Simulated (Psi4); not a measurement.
**C4H8O (SMILES CCCC=O): BLYP/6-31G(d) (spherical functions)**

Aim: the energy change on altering one bond length of C4H8O at BLYP/6-31G* (spherical functions), from 2 runs. 

The calculation is run with Psi4 1.11.

## (1) The molecule

The species is C4H8O (13 atoms), typed as a singlet with charge 0. SMILES: `CCCC=O`. The coordinates come from a PBE0-D4/def2-TZVP relaxation.

Bond lengths: C1–C2 1.520 Å, C2–C3 1.518 Å, C3–C4 1.499 Å, C4–O5 1.201 Å, C1–H6 1.092 Å, C1–H7 1.094 Å, C1–H8 1.091 Å, C2–H9 1.094 Å, C2–H10 1.094 Å, C3–H11 1.099 Å, C3–H12 1.099 Å, C4–H13 1.113 Å. Some angles: C1–C2–C3 113.0°, C2–C3–C4 115.1°, C3–C4–O5 125.2°, C1–C2–H9 109.7°, C1–C2–H10 109.6°, C3–C2–H9 108.7°, C3–C2–H10 108.7°, C2–C1–H6 111.1°, C2–C1–H7 111.1°, C2–C1–H8 111.1°.

## (2) A single-point energy at BLYP/6-31G(d) (spherical functions)

job.json reads:

```json
{
 "schema_name": "qcschema_input",
 "schema_version": 1,
 "molecule": {
  "schema_name": "qcschema_molecule",
  "schema_version": 2,
  "symbols": ["C", "C", "C", "C", "O", "H", "H", "H", "H", "H", "H", "H", "H"],
  "geometry": [-2.56775986, 0.46789619, 1.45282144, 0.29744289, 0.64912092, 1.54485111, 1.59058248, -1.03141252, -0.38626002, 1.37968904, -0.15741419, -3.0732616, 0.45296735, 1.80317667, -3.74033492, -3.43363237, 1.67826577, 2.88239926, -3.20195195, -1.46812823, 1.80582228, -3.2885014, 1.05390026, -0.38833872, 0.96961847, 0.13322569, 3.43041983, 0.87966751, 2.60498746, 1.21887335, 0.87777778, -2.97972015, -0.31085995, 3.62638443, -1.20451143, -0.01077144, 2.20077504, -1.47625405, -4.49112311],
  "molecular_charge": 0,
  "molecular_multiplicity": 1,
  "fix_symmetry": "c1"
 },
 "driver": "energy",
 "model": {
  "method": "blyp",
  "basis": "6-31G*"
 },
 "keywords": {
  "puream": true,
  "e_convergence": 1e-09,
  "d_convergence": 1e-08,
  "scf_type": "pk",
  "dft_radial_points": 99,
  "dft_spherical_points": 590
 }
}
```

The run is started by

```console
$ psi4 --qcschema job.json -n 1 --memory 1600MB
```

stdout:

```text
Psi4 1.11 release

   => Loading Basis Set <=

    Name: 6-31G*
    Role: ORBITAL
    Keyword: BASIS

         ---------------------------------------------------------
                                   SCF
                              RKS Reference
                        1 Threads,   1525 MiB Core
         ---------------------------------------------------------

  ==> Geometry <==

    Molecular point group: c1
    Full point group: C1

    Geometry (in Bohr), charge = 0, multiplicity = 1:

       Center              X                  Y                   Z               Mass
    ------------   -----------------  -----------------  -----------------  -----------------
         C           -2.765713494744     0.102788798972     2.302139342603    12.000000000000
         C            0.099489255256     0.284013528972     2.394169012603    12.000000000000
         C            1.392628845256    -1.396519911028     0.463057882603    12.000000000000
[... 9 lines of this table left out ...]
         H            2.002821405256    -1.841361441028    -3.641805207397     1.007825032230

  Running in c1 symmetry.

  Rotational constants: A =      0.28840  B =      0.11981  C =      0.09798 [cm^-1]
  Rotational constants: A =   8646.13276  B =   3591.67701  C =   2937.27199 [MHz]
  Nuclear repulsion =  176.442068397594483

[... 72 lines left out ...]
    Weights Tolerance      =       1.00E-15
[... 49 lines left out ...]
   @RKS iter SAD:  -231.70761219617938   -2.31708e+02   0.00000e+00
[... 1 line left out ...]
   @RKS iter   2:  -230.80709569466961    9.85394e-01   1.98423e-02 DIIS/ADIIS
[... 1 line left out ...]
   @RKS iter   4:  -232.32099373039637   -6.85720e-02   2.38703e-03 DIIS/ADIIS
[... 1 line left out ...]
   @RKS iter   6:  -232.33819690440902   -3.91382e-04   1.32611e-04 DIIS/ADIIS
[... 1 line left out ...]
   @RKS iter   8:  -232.33826106477031   -2.32269e-06   6.37098e-06 DIIS
[... 1 line left out ...]
   @RKS iter  10:  -232.33826122086109   -9.61398e-09   4.39829e-07 DIIS
[... 1 line left out ...]
   @RKS iter  12:  -232.33826122156651   -2.77396e-11   3.51727e-08 DIIS
[... 1 line left out ...]
  Energy and wave function converged.
[... 27 lines left out ...]
    Final Occupation by Irrep:
              A
    DOCC [    20 ]
    NA   [    20 ]
    NB   [    20 ]

  @RKS Final Energy:  -232.33826122157097

   => Energetics <=

    Nuclear Repulsion Energy =            176.4420683975944826
    One-Electron Energy =                -663.3267486308941443
    Two-Electron Energy =                 287.7603470893080271
    DFT Exchange-Correlation Energy =     -33.2139280775793324
    Empirical Dispersion Energy =           0.0000000000000000
    VV10 Nonlocal Energy =                  0.0000000000000000
    Total Energy =                       -232.3382612215709742

Computation Completed

Properties will be evaluated at   0.000000,   0.000000,   0.000000 [a0]

Properties computed using the SCF density matrix

 Multipole Moments:

 ------------------------------------------------------------------------------------
     Multipole            Electronic (a.u.)      Nuclear  (a.u.)        Total (a.u.)
 ------------------------------------------------------------------------------------

 L = 1.  Multiply by 2.5417464519 to convert [e a0] to [Debye]
 Dipole X            :          1.7945637           -1.4645418            0.3300220
 Dipole Y            :          1.5810546           -2.2679746           -0.6869199
 Dipole Z            :         -4.9401534            5.4153638            0.4752104
 Magnitude           :                                                    0.8981083

 ------------------------------------------------------------------------------------

	total time  =         15 seconds =       0.25 minutes

    Psi4 run time: 0:00:15.15
```

The result, in JSON:

```text
{
 "driver": "energy",
 "model": {
  "method": "blyp",
  "basis": "6-31G*"
 },
 "success": true,
 "return_result": -232.33826122157097,
 "properties": {
  "calcinfo_nbasis": 86,
  "calcinfo_nmo": 86,
  "calcinfo_nalpha": 20,
  "calcinfo_nbeta": 20,
  "calcinfo_natom": 13,
  "nuclear_repulsion_energy": 176.44206839759448,
  "return_energy": -232.33826122157097,
  "scf_one_electron_energy": -663.3267486308941,
  "scf_two_electron_energy": 287.760347089308,
  "scf_xc_energy": -33.21392807757933,
  "scf_dipole_moment": [0.3300219653299825, -0.6869199447481793, 0.47521043586648126],
  "scf_total_energy": -232.33826122157097,
  "scf_iterations": 13
 }
}
```

Run time: 16 s. Hardware: 1 thread of AMD EPYC 9R45 (Zen 5), shared host; peak memory 0.88 GiB.

## (3) The distorted shape at the same level

c4h8o.in reads:

```
memory 1600 mb

molecule {
  C     -1.99751988     2.02652907     1.39250139
  C      0.86768287     2.20775380     1.48453105
  C      2.16082246     0.52722036    -0.44658008
  C      1.94992902     1.40121869    -3.13358165
  O      1.02320733     3.36180955    -3.80065498
  H     -2.86339239     3.23689865     2.82207920
  H     -2.63171197     0.09050465     1.74550223
  H     -2.71826143     2.61253314    -0.44865878
  H      1.53985845     1.69185857     3.37009978
  H      1.44990749     4.16362034     1.15855329
  H      0.87777778    -2.97972015    -0.31085995
  H      4.19662441     0.35412145    -0.07109150
  H      2.77101502     0.08237883    -4.55144317
  units au
  symmetry c1
}

set basis 6-31G*
set puream true
set e_convergence 1e-09
set d_convergence 1e-08
set scf_type pk
set dft_radial_points 99
set dft_spherical_points 590

energy('blyp')
print_variables()
```

The run is started by

```console
$ psi4 -n 1 c4h8o.in c4h8o.out
```

c4h8o.out, shortened:

```text
[...]
  Running in c1 symmetry.
[...]
  Nuclear repulsion =  173.753094393397163
[...]
   @RKS iter   3:  -232.02707273369265   -2.27201e+00   7.26779e-03 ADIIS/DIIS
[...]
   @RKS iter  12:  -232.23164970288900   -1.25448e-09   7.76432e-08 DIIS
[...]
```

Wall time 17 s (1 thread of AMD EPYC 9R45 (Zen 5), shared host); peak memory 0.87 GiB.

## (4) Results

At BLYP/6-31G* (spherical functions):

| quantity | value |
| --- | --- |
| first shape: total energy | -232.33826 Eh |
| first shape: dipole moment | 2.28 D |
| first shape: HOMO energy | -5.34 eV |
| first shape: LUMO energy | -1.22 eV |
| first shape: HOMO–LUMO gap | 4.12 eV |
| distorted shape: total energy | -232.23165 Eh |
| distorted shape: dipole moment | 1.72 D |
| distorted shape: HOMO energy | -5.61 eV |
| distorted shape: LUMO energy | -3.00 eV |
| distorted shape: HOMO–LUMO gap | 2.61 eV |
| energy change with the C3–H11 bond stretched from 1.099 to 1.977 Å | 2.901 eV |

In words: One bond (distorted shape) is far stretched, which a spin-restricted single reference describes badly; a broken-symmetry solution may lie lower. With the C3–H11 bond stretched from 1.099 to 1.977 Å the energy rises by 2.90 eV (67 kcal/mol). The first shape isn't relaxed at this level, so the change isn't measured from a minimum. A restricted reference can't describe the breaking bond well at this length.
